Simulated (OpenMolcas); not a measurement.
**A workflow on CH2N2 (cyanamide)**

We compute a single-point energy (HF/ANO-RCC-MB), then the energy (CASSCF(8,8)/ANO-RCC-VDZP), then the energy (CASPT2(8,8)/ANO-RCC-VDZP) of CH2N2 (cyanamide). 

The calculation is run with OpenMolcas 26.06.

## (1) Starting point

CH2N2 has 5 atoms, charge 0, and is taken as a singlet. SMILES: `N#CN`. The shape is that of a GFN2-xTB optimisation.

Bond lengths: N1–C2 1.146 Å, C2–N3 1.320 Å, N3–H4 1.009 Å, N3–H5 1.009 Å. Angles: N1–C2–N3 176.9°, C2–N3–H4 116.5°, C2–N3–H5 116.5°, H4–N3–H5 115.4°.

## (2) A single-point energy at HF/ANO-RCC-MB (DKH2) (run 1)

Input file step1.input:

```
* CH2N2 Hartree-Fock

&gateway
  coord
  5
  bohr
  N      0.85918288    -2.39853488     2.51550893
  C      0.39213707    -0.97810334     0.94905825
  N     -0.04968090     0.60091401    -0.93057673
  H     -1.69238203     0.36615333    -1.86852340
  H      0.49074298     2.40957088    -0.66548595
  basis
  ANO-RCC-MB
  group
  NoSym

&seward

&scf
  prorbitals
  0
```

Launch:

```sh
$ export MOLCAS_MEM=1860
$ pymolcas step1.input > step1.log
```

What it wrote:

```text
--- Start Module: gateway ---
[...]
--- Stop Module: gateway /rc=_RC_ALL_IS_WELL_ ---
--- Start Module: seward ---
[...]
      Basis functions           17
--- Stop Module: seward /rc=_RC_ALL_IS_WELL_ ---
[...]
--- Start Module: scf ---
[...]
       Convergence after  11 Iterations
[...]
::    Total SCF energy                               -147.7743249409
[...]
      Total spin, S                                     0.0000000000
[...]
      Total electronic charge=   22.000000
      Total            charge=   -0.000000
[...]
      Dipole Moment (debye):
      Origin of the operator (angstrom)=    0.1868   -0.4296    0.3907
                   X= -1.5495E+00               Y=  2.8806E+00               Z= -2.0813E+00           Total=  3.8770E+00
      Quadrupole Moment (debye*angstrom):
[...]
--- Stop Module: scf /rc=_RC_ALL_IS_WELL_ ---
[...]
```

Wall time 8.5 s (1 thread of Intel Xeon at 2.50GHz (Skylake/Cascade Lake), shared host); peak memory 0.37 GiB.

## (3) The energy at CASSCF(8,8)/ANO-RCC-VDZP (DKH2) (run 2)

Input file step2.input:

```
>>> EXPORT MOLCAS_PRINT=2
&GATEWAY
Coord
5
bohr
N      0.85918288    -2.39853488     2.51550893
C      0.39213707    -0.97810334     0.94905825
N     -0.04968090     0.60091401    -0.93057673
H     -1.69238203     0.36615333    -1.86852340
H      0.49074298     2.40957088    -0.66548595
Basis
ANO-RCC-MB
Group
NoSym
&SEWARD
&RASSCF
FileOrb
$CurrDir/step1.ScfOrb
Spin
1
Nactel
8 0 0
Inactive
7
Ras2
8
OrbListing
Nothing
>>> COPY $Project.RunFile RUNFIL1
>>> COPY $Project.RasOrb INPORB
&GATEWAY
Coord
5
bohr
N      0.85918288    -2.39853488     2.51550893
C      0.39213707    -0.97810334     0.94905825
N     -0.04968090     0.60091401    -0.93057673
H     -1.69238203     0.36615333    -1.86852340
H      0.49074298     2.40957088    -0.66548595
Basis
ANO-RCC-VDZP
Group
NoSym
&SEWARD
>>> COPY $Project.RunFile RUNFIL2
&EXPBAS
&RASSCF
FileOrb
$Project.ExpOrb
Spin
1
Nactel
8 0 0
Inactive
7
Ras2
8
OrbListing
Nothing
```

Launch:

```sh
$ export MOLCAS_MEM=1860
$ pymolcas step2.input > step2.log
```

What it wrote:

```text
--- Start Module: gateway ---
[...]
      Basis functions           17
[...]
      Number of active orbitals                  8
[...]
      Spin quantum number                      0.0
[...]
      Active orbitals                            8
[...]
      Number of CSFs                          1764
[...]
      Number of root(s) required                 1
[...]
      Convergence after 20 iterations
[...]
      printout of CI-coefficients larger than  0.05 for root  1
      energy=    -147.909039
      conf/sym  11111111     Coeff  Weight
             1  22220000   0.95972 0.92105
            20  22200200  -0.12521 0.01568
            29  22udud00   0.11251 0.01266
            42  2u2d0ud0   0.05946 0.00354
            58  22022000  -0.13092 0.01714
            71  2ud2u0d0  -0.05935 0.00352
[...]
      Natural orbitals and occupation numbers for root  1
      sym 1:   1.986154   1.981862   1.931997   1.935288   0.068054   0.064514   0.023509   0.008623
      ************************************************************************************************************************
      *                                                    Final results                                                     *
[...]
::    RASSCF root number  1 Total energy:   -147.90903921
[...]
      Basis functions           52
[...]
--- Start Module: expbas ---
[...]
      Convergence after 13 iterations
[...]
      Natural orbitals and occupation numbers for root  1
      sym 1:   1.986005   1.980360   1.942495   1.948439   0.057542   0.051489   0.023526   0.010143
      ************************************************************************************************************************
      *                                                    Final results                                                     *
[...]
::    RASSCF root number  1 Total energy:   -148.17263586
[...]
```

It took 28 s on 1 thread of Intel Xeon at 2.50GHz (Skylake/Cascade Lake), shared host; peak memory 0.39 GiB.

## (4) The energy at CASPT2(8,8)/ANO-RCC-VDZP (DKH2, ipea shift 0.25 Eh, pt2 variant SS) (run 3)

Input file step3.input:

```
&GATEWAY
 Coord
 5
 bohr
 N      0.85918288    -2.39853488     2.51550893
 C      0.39213707    -0.97810334     0.94905825
 N     -0.04968090     0.60091401    -0.93057673
 H     -1.69238203     0.36615333    -1.86852340
 H      0.49074298     2.40957088    -0.66548595
 Basis = ANO-RCC-VDZP
 Group = NoSym

&SEWARD

&RASSCF
 FileOrb = $CurrDir/step2.RasOrb
 Spin = 1
 Nactel = 8 0 0
 Inactive = 7
 Ras2 = 8
 OrbListing = Nothing

&CASPT2
 Imaginary = 0.2
```

Launch:

```sh
$ export MOLCAS_MEM=1860
$ pymolcas step3.input > step3.log
```

What it wrote:

```text
--- Start Module: gateway ---
[...]
      Basis functions           52
[...]
--- Start Module: rasscf ---
[...]
      Number of active orbitals                  8
[...]
      Spin quantum number                      0.0
[...]
      Active orbitals                            8
[...]
      Number of CSFs                          1764
[...]
      Number of root(s) required                 1
[...]
      Convergence after  5 iterations
[...]
      printout of CI-coefficients larger than  0.05 for root  1
      energy=    -148.172636
      conf/sym  11111111     Coeff  Weight
             1  22220000   0.96501 0.93124
            20  22200200  -0.10827 0.01172
            29  22udud00   0.10016 0.01003
            42  2u2d0ud0   0.06058 0.00367
            58  22022000  -0.11975 0.01434
            71  2ud2u0d0  -0.06227 0.00388
[...]
      Natural orbitals and occupation numbers for root  1
      sym 1:   1.986006   1.980360   1.942497   1.948440   0.057541   0.051489   0.023525   0.010143
      ************************************************************************************************************************
      *                                                    Final results                                                     *
[...]
::    RASSCF root number  1 Total energy:   -148.17263586
[...]
      Total electronic charge=   22.000000
      Total            charge=   -0.000000
[...]
      Dipole Moment (debye):
      Origin of the operator (angstrom)=    0.1868   -0.4296    0.3907
                   X= -1.5378E+00               Y=  3.1449E+00               Z= -2.5517E+00           Total=  4.3320E+00
      Quadrupole Moment (debye*angstrom):
[...]
      E2 (Variational):          -0.3275063391
      Total energy:            -148.5001421998
[...]
      Reference weight:           0.91016
[...]
::    CASPT2 Root  1     Total energy:   -148.50014220
[...]
```

Wall time 23 s (1 thread of Intel Xeon at 2.50GHz (Skylake/Cascade Lake), shared host); peak memory 0.39 GiB.

## (5) Summary of results

| quantity | value |
| --- | --- |
| run 1, HF/ANO-RCC-MB: total energy | -147.77432 Eh |
| run 1, HF/ANO-RCC-MB: dipole moment | 3.88 D |
| run 1, HF/ANO-RCC-MB: HOMO energy | -12.07 eV |
| run 1, HF/ANO-RCC-MB: LUMO energy | 6.46 eV |
| run 1, HF/ANO-RCC-MB: HOMO–LUMO gap | 18.53 eV |
| run 2, CASSCF(8,8)/ANO-RCC-VDZP: total energy | -148.17264 Eh |
| run 2, CASSCF(8,8)/ANO-RCC-VDZP: dipole moment (CASSCF density) | 4.33 D |
| run 3, CASPT2(8,8)/ANO-RCC-VDZP: total energy | -148.50014 Eh |
| run 3, CASPT2(8,8)/ANO-RCC-VDZP: dipole moment (CASSCF density) | 4.33 D |

What this shows: Mulliken charges (run 1, HF/ANO-RCC-MB) run from -0.58 on N3 to +0.31 on H4; they depend strongly on the basis.
